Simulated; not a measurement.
Molecular dynamics of H8SSi2

Input:

```yaml
crystal:
  periodic: [false, false, false]
  atoms:
    - { symbol: Si, position_ang: [-0.318207, 0.08494, 0.017006] }
    - { symbol: Si, position_ang: [-0.109874, 0.026975, 2.643473] }
    - { symbol: H, position_ang: [-1.112951, 0.079556, 3.771763] }
    - { symbol: H, position_ang: [0.677098, -1.248992, 2.746425] }
    - { symbol: H, position_ang: [0.783453, 1.232857, 2.710779] }
    - { symbol: H, position_ang: [1.15396, -0.015713, 0.437587] }
    - { symbol: H, position_ang: [-0.487391, 1.50785, -0.417964] }
    - { symbol: H, position_ang: [-0.387, -1.002997, -1.020074] }
    - { symbol: S, position_ang: [-2.843785, -0.088827, 0.309974] }
    - { symbol: H, position_ang: [-2.785736, -1.44469, 0.440271] }
    - { symbol: H, position_ang: [-1.447568, -0.003758, 1.42286] }
basis:
  gaussian: { orbitals: def2-SVP }
hamiltonian:
  xc: pbe
  dispersion: d4
md:
  timestep: 0.5
  n_steps: 200
  ensemble: nve
  temperature: 300.0
  initial_velocities: maxwell_boltzmann
  seed: 10386
```

Command:

```bash
$ dft run input.yaml --threads 2 --pin off --max-ram 3072MiB --backend cpu --events-out ev --progress --plain --runs-dir out
```

It starts at the highest image of a converged band. Of that band: Neighbouring images differ by up to 2.0 eV, so the band resolves the path poorly. A vibrational analysis at the climbing image gives one clearly imaginary mode, 988i cm⁻¹: a first-order saddle point.

Output, in part (step lines, the closing report, with atoms numbered from 0):

```
md step     0: t =     0.00 fs  T =   300.0 K  F+E_penalty+E_count = -26696.86625391 eV  E_kin = 0.349002 eV  conserved = -26696.51725191 eV  (24 SCF iters)
md step     1: t =     0.50 fs  T =   295.6 K  F+E_penalty+E_count = -26696.86102294 eV  E_kin = 0.343825 eV  conserved = -26696.51719763 eV  (28 SCF iters)
md step     2: t =     1.00 fs  T =   283.3 K  F+E_penalty+E_count = -26696.84662521 eV  E_kin = 0.329562 eV  conserved = -26696.51706307 eV  (28 SCF iters)
md step     3: t =     1.50 fs  T =   265.0 K  F+E_penalty+E_count = -26696.82518197 eV  E_kin = 0.308312 eV  conserved = -26696.51686979 eV  (28 SCF iters)
md step     4: t =     2.00 fs  T =   243.3 K  F+E_penalty+E_count = -26696.79974826 eV  E_kin = 0.283098 eV  conserved = -26696.51665009 eV  (29 SCF iters)
md step     5: t =     2.50 fs  T =   221.2 K  F+E_penalty+E_count = -26696.77379689 eV  E_kin = 0.257355 eV  conserved = -26696.51644143 eV  (28 SCF iters)
md step     6: t =     3.00 fs  T =   201.4 K  F+E_penalty+E_count = -26696.75062664 eV  E_kin = 0.234347 eV  conserved = -26696.51627994 eV  (29 SCF iters)
md step     7: t =     3.50 fs  T =   186.2 K  F+E_penalty+E_count = -26696.73279226 eV  E_kin = 0.216599 eV  conserved = -26696.51619324 eV  (29 SCF iters)
[... lines left out ...]
Total energy: -26698.54499052 eV, -981.1534314777 hartree
Atom 0 at     0.667146     0.155033     0.145887 Å, force     0.807561     0.474408     0.494825 eV/Å
Atom 1 at     0.113829     0.022780     2.478358 Å, force     0.042854    -0.230716    -0.489621 eV/Å
Atom 2 at    -1.347668     0.018150     2.798292 Å, force    -0.177518     0.109839    -0.118384 eV/Å
Atom 3 at     0.624491    -1.320350     2.910468 Å, force     0.161079    -0.042943     0.157241 eV/Å
Atom 4 at     0.783926     1.126511     3.243538 Å, force     0.072269     0.016151     0.002480 eV/Å
Atom 5 at     2.220423     0.343828     0.108353 Å, force    -0.816790    -0.266396    -0.029049 eV/Å
Atom 6 at     0.126594     1.430181    -0.465513 Å, force    -0.120690    -0.251850    -0.064869 eV/Å
Atom 7 at     0.278801    -1.091082    -0.620268 Å, force    -0.022392     0.190306     0.044677 eV/Å
Atom 8 at    -3.887451    -0.134673     0.380098 Å, force    -1.126067     1.348627     0.037025 eV/Å
Atom 9 at    -4.088356    -1.311272     0.952151 Å, force    -0.076760    -0.916940     0.418286 eV/Å
Atom 10 at    -2.696821    -0.469781    -0.056172 Å, force     1.256454    -0.430487    -0.452611 eV/Å
Dipole moment:     0.076334    -0.210584     0.013034 e Å
```

The steps, from the saved trajectory:

```
time (fs)  T (K)  potential energy less start (eV)  conserved less start (meV/atom)
        0    300                             0.000                             0.00
        3    201                             0.116                             0.09
        6    181                             0.139                             0.05
        9    143                             0.183                             0.06
       12     91                             0.244                             0.08
       15    136                             0.192                             0.04
       18    145                             0.181                             0.06
       21    158                             0.166                             0.06
       24    198                             0.119                             0.06
       27    267                             0.040                             0.06
       30    357                            -0.065                             0.04
       33    561                            -0.304                             0.03
       36    783                            -0.562                             0.00
       39    884                            -0.679                             0.07
       42   1182                            -1.026                             0.00
       45   1400                            -1.279                             0.06
       48   1520                            -1.420                            -0.02
       51   1473                            -1.365                             0.04
       54   1513                            -1.410                             0.05
       57   1630                            -1.547                            -0.01
       60   1623                            -1.538                             0.06
       63   1555                            -1.460                            -0.01
       66   1403                            -1.282                             0.09
       69   1540                            -1.442                            -0.02
       72   1546                            -1.448                             0.09
       75   1622                            -1.538                            -0.04
       78   1512                            -1.409                             0.05
       81   1522                            -1.421                             0.08
       84   1734                            -1.669                            -0.06
       87   1696                            -1.623                             0.11
       90   1735                            -1.670                            -0.03
       93   1594                            -1.504                             0.08
       96   1703                            -1.632                             0.00
       99   1757                            -1.695                             0.05
```

The run went to its last step. The conserved energy stayed within 0.13 meV per atom of its start (net change 0.089 meV per atom), so the integration is sound. The kinetic energy rose, since the run started high on the potential surface and went downhill. It ends in pieces (H2S + H6Si2), so much of that is their flight and rotation, not heat. A run of 0.1 ps of so small a system gives no equilibrium averages. The orbitals stay closed-shell, which can raise the energy where a bond breaks towards radicals; this wasn't checked here.

Between its relaxed ends the band would form Si1–S9, Si2–H11 and break Si1–Si2, S9–H11. These pairs go: Si1–S9 2.55 → 4.57 Å, Si2–H11 1.81 → 3.82 Å, Si1–Si2 2.64 → 2.40 Å, S9–H11 1.79 → 1.31 Å. In the last frame they stand as before the step (other bonds may differ from the relaxed reactants and products). It ends as H2S + H6Si2. Pairs count as bonded within 1.25 times the sum of covalent radii (0.12 Å more for H–H).

Last frame:

```xyz
11
Properties=species:S:1:pos:R:3
Si 0.667 0.155 0.146
Si 0.114 0.023 2.478
H -1.348 0.018 2.798
H 0.625 -1.320 2.910
H 0.784 1.127 3.244
H 2.220 0.344 0.108
H 0.127 1.430 -0.466
H 0.279 -1.091 -0.620
S -3.888 -0.135 0.380
H -4.088 -1.311 0.952
H -2.697 -0.470 -0.056
```

The run took 4.1 min on 2 threads of Arm Neoverse V2 (shared host), peak memory 0.13 GiB.
